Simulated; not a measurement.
# Wurtzite AgI

Method: r²SCAN (plane waves, PAW).

Settings: plane-wave cutoff 500 eV, 6×4×1 k mesh (along the axes of the cell as run), gaussian smearing 0.02 eV, scalar-relativistic PAW data made under PBE.

Cell: relaxed at this level.

- surface energy of the (10-10) face: 0.24 J/m²
- ionisation potential of the slab: 6.33 eV

The slab of 12 atoms is relaxed and unreconstructed.

Spin–orbit coupling is not included.

The computed numbers hold no vibrational or temperature effects.

The result took around 70 core-minutes (rough).
